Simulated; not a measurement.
Program: an electronic-structure code.

Input file:

```yaml
crystal:
  periodic: [false, false, false]
  atoms:
    - { symbol: C, position_ang: [-0.33568, 1.32854, -0.4134] }
    - { symbol: C, position_ang: [-0.05799, 0.11028, 0.0328] }
    - { symbol: S, position_ang: [1.4052, -0.17962, 0.99578] }
    - { symbol: S, position_ang: [-1.21442, -1.21588, -0.20254] }
    - { symbol: H, position_ang: [0.33347, 2.15098, -0.23525] }
    - { symbol: H, position_ang: [-1.24064, 1.52807, -0.95852] }
    - { symbol: H, position_ang: [1.45829, -1.50263, 0.82383] }
    - { symbol: H, position_ang: [-0.34822, -2.21976, -0.04272] }
basis:
  gaussian: { orbitals: "6-31G" }
hamiltonian:
  xc: bhlyp
  dispersion: d4
relax:
  f_tol: 0.02
  max_steps: 50
```

Command:

```bash
$ dft run input.yaml --threads 1 --pin off --max-ram 2048MiB --backend cpu --events-out ev --progress --plain --runs-dir out
```

What happens?

The input was rejected before any iteration.

```
Error: YAML parse error: error: line 15 column 7: hamiltonian.xc: unknown variant `bhlyp`, expected one of `lda`, `lda-pw`, `pw92`, `pbe`, `pbesol`, `rpbe`, `revpbe`, `blyp`, `pbe0`, `revpbe0`, `b3lyp`, `b3lyp5`, `hse06`, `wpbeh`, `hiss`, `lc_wpbe`, `cam_b3lyp`, `hf`, `r2scan`, `r2scanh`, `r2scan0`, `r2scan50`
  --> <input>:15:7
   |
13 |   gaussian: { orbitals: "6-31G" }
14 | hamiltonian:
15 |   xc: bhlyp
   |       ^ hamiltonian.xc: unknown variant `bhlyp`, expected one of `lda`, `lda-pw`, `pw92`, `pbe`, `pbesol`, `rpbe`, `revpbe`, `blyp`, `pbe0`, `revpbe0`, `b3lyp`, `b3lyp5`, `hse06`, `wpbeh`, `hiss`, `lc_wpbe`, `cam_b3lyp`, `hf`, `r2scan`, `r2scanh`, `r2scan0`, `r2scan50`
16 |   dispersion: d4
17 | relax:
```

Timing: the BHLYP-D4/6-31G relaxation behind this (8 atoms in its input) lasted 0.01 s of wall time on one thread (processor not recorded). The program was a development build.
